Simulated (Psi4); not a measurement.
**C2HF2 (SMILES F/[C]=C\F) at UHF/6-311++G(2d,2p) (sweep point 8)**

Aim: the vertical ionisation energy of C2HF2 at UHF/6-311++G(2d,2p) (sweep point 8), from 2 runs. 

The results are computed with Psi4 1.11.

## 1. The system as given

C2HF2 has 5 atoms, charge 0, and is taken as a doublet. SMILES: `F/[C]=C\F`. Geometry: relaxed at PBE0-D4/def2-TZVP.

Bond lengths: F1–C2 1.295 Å, C2–C3 1.313 Å, C3–F4 1.341 Å, C3–H5 1.080 Å. Angles: F1–C2–C3 131.7°, C2–C3–F4 122.5°, C2–C3–H5 122.5°, F4–C3–H5 115.0°.

## 2. The energy at UHF/6-311++G(2d,2p) (sweep point 8)

job.py

```python
import psi4

psi4.set_memory(1600000000)
psi4.set_num_threads(1)
psi4.core.set_output_file('c2hf2.out', False)

mol = psi4.geometry("""
0 2
F     -1.049400     0.476000    -1.486200
C     -0.104000    -0.180300    -0.893200
C      0.314100    -0.175100     0.351300
F     -0.242000     0.599600     1.294700
H      1.131100    -0.793900     0.692000
symmetry c1
""")

psi4.set_options({
    'basis': '6-311++G(2d,2p)',
    'reference': 'uhf',
    'puream': True,
    'scf_type': 'pk',
    'maxiter': 150,
})

E = psi4.energy("scf")
print('E =', round(E, 9))
```

Command:

```bash
python job.py
```

c2hf2.out:

```text
[...]
  Running in c1 symmetry.
[...]
  Nuclear repulsion =  105.172287960064480
[...]
  Multiplicity = 2
[...]
  Nalpha       = 16
  Nbeta        = 15
[...]
    Number of basis functions: 118
[...]
   @UHF iter   1:  -275.08947011758028   -7.26777e-01   2.90265e-03 ADIIS/DIIS
[...]
   @UHF iter  14:  -275.16482076800503   -9.33540e-08   2.79119e-07 DIIS
[...]
   @S^2 Observed:                9.431059989E-01
[...]
    Orbital Energies [Eh]
    ---------------------
    Alpha Occupied:
       1A    -26.363946     2A    -26.328620     3A    -11.371124
       4A    -11.334250     5A     -1.695978     6A     -1.643738
       7A     -1.087622     8A     -0.878322     9A     -0.796747
      10A     -0.774706    11A     -0.759112    12A     -0.725318
      13A     -0.693263    14A     -0.610603    15A     -0.496574
      16A     -0.422239
    Alpha Virtual:
      17A      0.044437    18A      0.087632    19A      0.096942
      20A      0.107334    21A      0.125229    22A      0.135446
      23A      0.144595    24A      0.176854    25A      0.206880
[...]
  @UHF Final Energy:  -275.16482076800503
   => Energetics <=
    Nuclear Repulsion Energy =            105.1722879600644802
    One-Electron Energy =                -589.4473139633109895
    Two-Electron Energy =                 209.1102052352414944
    Total Energy =                       -275.1648207680050291
  UHF NO Occupations:
  HONO-2 :   14  A 1.9980074
  HONO-1 :   15  A 1.9031296
[...]
 Multipole Moments:
 ------------------------------------------------------------------------------------
     Multipole            Electronic (a.u.)      Nuclear  (a.u.)        Total (a.u.)
 ------------------------------------------------------------------------------------
 L = 1.  Multiply by 2.5417464519 to convert [e a0] to [Debye]
 Dipole X            :         -1.4392215            1.9641372            0.5249157
 Dipole Y            :          1.0453358           -1.5273652           -0.4820294
 Dipole Z            :         -0.7489835            0.6871026           -0.0618809
 Magnitude           :                                                    0.7153447
[...]
```

The script printed:

```text
E = -275.164820768
```

It took 5.4 s on 1 thread of Intel Xeon 6975P-C (Granite Rapids), shared host; peak memory 0.55 GiB.

## 3. The singlet cation, same level

c2hf2.py

```python
import psi4

psi4.set_memory('1600 MB')
psi4.set_num_threads(1)
psi4.set_output_file('c2hf2.out', False)

geom = psi4.geometry("""
1 1
F     -1.049400     0.476000    -1.486200
C     -0.104000    -0.180300    -0.893200
C      0.314100    -0.175100     0.351300
F     -0.242000     0.599600     1.294700
H      1.131100    -0.793900     0.692000
symmetry c1
""")

psi4.set_options({
    'basis': '6-311++G(2d,2p)',
    'puream': True,
    'scf_type': 'pk',
})

e, wfn = psi4.energy("hf", molecule=geom, return_wfn=True)
print(f'total energy {e:.8f} hartree = {e * 27.211386:.5f} eV')
for k, v in sorted(psi4.core.scalar_variables().items()):
    print(f'{k:45s} {v:18.10f}')
```

Command:

```bash
python c2hf2.py
```

c2hf2.out:

```text
[...]
  Running in c1 symmetry.
[...]
  Nuclear repulsion =  105.172287960064480
[...]
  Multiplicity = 1
[...]
  Nalpha       = 15
  Nbeta        = 15
[...]
    Number of basis functions: 118
[...]
   @RHF iter   1:  -274.61476863414612   -2.52076e-01   3.83037e-03 DIIS/ADIIS
[...]
   @RHF iter  10:  -274.73979754064004   -5.57818e-08   3.78186e-07 DIIS
[...]
    Orbital Energies [Eh]
    ---------------------
    Doubly Occupied:
       1A    -26.707513     2A    -26.613117     3A    -11.768340
       4A    -11.683095     5A     -2.006025     6A     -1.914151
       7A     -1.391894     8A     -1.169592     9A     -1.072714
      10A     -1.064822    11A     -1.040066    12A     -0.995479
      13A     -0.970913    14A     -0.887682    15A     -0.727269
[...]
  @RHF Final Energy:  -274.73979754064004
   => Energetics <=
    Nuclear Repulsion Energy =            105.1722879600644802
    One-Electron Energy =                -579.7988269199763636
    Two-Electron Energy =                 199.8867414192718570
    Total Energy =                       -274.7397975406400406
[...]
 Multipole Moments:
 ------------------------------------------------------------------------------------
     Multipole            Electronic (a.u.)      Nuclear  (a.u.)        Total (a.u.)
 ------------------------------------------------------------------------------------
 L = 1.  Multiply by 2.5417464519 to convert [e a0] to [Debye]
 Dipole X            :         -0.8635537            1.9641372            1.1005836
 Dipole Y            :          0.3325257           -1.5273652           -1.1948394
 Dipole Z            :         -1.4292102            0.6871026           -0.7421076
 Magnitude           :                                                    1.7859589
[...]
```

On the terminal:

```text
total energy -274.73979754 hartree = -7476.05068 eV
CURRENT ENERGY                                   -274.7397975406
CURRENT REFERENCE ENERGY                         -274.7397975406
DD SOLVATION ENERGY                                 0.0000000000
HF KINETIC ENERGY                                 274.2191262862
HF POTENTIAL ENERGY                              -548.9589238268
HF TOTAL ENERGY                                  -274.7397975406
HF VIRIAL RATIO                                     2.0018987416
NUCLEAR REPULSION ENERGY                          105.1722879601
ONE-ELECTRON ENERGY                              -579.7988269200
PCM POLARIZATION ENERGY                             0.0000000000
PE ENERGY                                           0.0000000000
SCF ITERATION ENERGY                             -274.7397975406
SCF ITERATIONS                                     10.0000000000
SCF TOTAL ENERGY                                 -274.7397975406
TWO-ELECTRON ENERGY                               199.8867414193
```

Run time: 4.2 s. Hardware: 1 thread of Intel Xeon 6975P-C (Granite Rapids), shared host; peak memory 0.55 GiB.

## 4. What came out

Level: UHF/6-311++G(2d,2p) (sweep point 8).

| quantity | value |
| --- | --- |
| doublet C2HF2: total energy | -275.16482 Eh |
| doublet C2HF2: dipole moment | 1.82 D |
| doublet C2HF2: HOMO energy (highest over α and β) | -11.08 eV |
| doublet C2HF2: LUMO energy (lowest over α and β) | 1.00 eV |
| doublet C2HF2: ⟨S²⟩ | 0.943 |
| singlet cation: total energy | -274.73980 Eh |
| singlet cation: HOMO energy | -19.79 eV |
| singlet cation: LUMO energy | -9.39 eV |
| singlet cation: HOMO–LUMO gap | 10.40 eV |
| vertical ionisation energy (to the singlet cation) | 11.565 eV |

In words: Removing an electron at fixed nuclei costs 11.57 eV (267 kcal/mol). Only the singlet of the ionised species was computed; a triplet could lie lower. ⟨S²⟩ (doublet C2HF2) is 0.94 where a pure doublet has 0.75: the reference is spin-contaminated.
